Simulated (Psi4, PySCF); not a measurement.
## C2N2 (bisisocyanide): from total energies to a heat of formation

C2N2: 4 atoms, total charge 0, spin state singlet. As SMILES, `[C-]#[N+][N+]#[C-]`. Geometry: relaxed at PBE0-D4/def2-TZVP.

```xyz
4

C    -0.6120    1.6801    0.2653
N    -0.2142    0.5880    0.0929
N     0.2142   -0.5880   -0.0929
C     0.6120   -1.6801   -0.2654
```

Total energies at CCSD(T)/cc-pVTZ, 4 core orbitals frozen (PySCF 2.14.0); the atoms run unrestricted:

```tsv
species	state	energy (Eh)
C2N2	singlet	-185.237045
C	triplet	-37.780762
N	quartet	-54.514707
```

Harmonic wavenumbers at r2SCAN-3c/def2-mTZVPP, in cm⁻¹: 203, 203, 368, 368, 967, 2037, 2244.

Measured heats of formation of the gaseous atoms at 298.15 K, in kJ/mol: C 716.9, N 472.4. Take 1 Eh = 2625.50 kJ/mol, 1 cm⁻¹ = 0.0119627 kJ/mol, RT = 2.479 kJ/mol.

Q: Work out the heat of formation of the gas at 298 K.

A: 
1. Electronic atomisation energy: 2 × (-37.780762) + 2 × (-54.514707) − (-185.237045) = 0.646107 Eh = 1696.4 kJ/mol.
2. Zero-point energy: half the sum of the wavenumbers, 3195 cm⁻¹ = 38.2 kJ/mol.
3. Thermal vibrational enthalpy, Σ hcν̃/(exp(hcν̃/kT) − 1): 4.8 kJ/mol. Translation, rotation and pV of a linear molecule: 3.5 RT = 8.7 kJ/mol.
4. The 4 free atoms carry 5/2 RT each: 24.8 kJ/mol.
5. Atomisation enthalpy at 298 K: 1696.4 − 38.2 − 4.8 − 8.7 + 24.8 = 1669.5 kJ/mol.
6. Sum of the atoms' heats of formation: 2378.6 kJ/mol. Heat of formation: 2378.6 − 1669.5 = +709.1 kJ/mol.

The tabulated value is +613.0 kJ/mol (Active Thermochemical Tables), so this level is off by +96.1 kJ/mol, or 5.4 % of the atomisation enthalpy that the table implies (1765.6 kJ/mol). Coupled cluster needs large bases for atomisation: in a finite one the molecule is underbound. Anharmonicity and any spin-orbit splitting of the molecule are left out, and cores are frozen in the wave-function part.
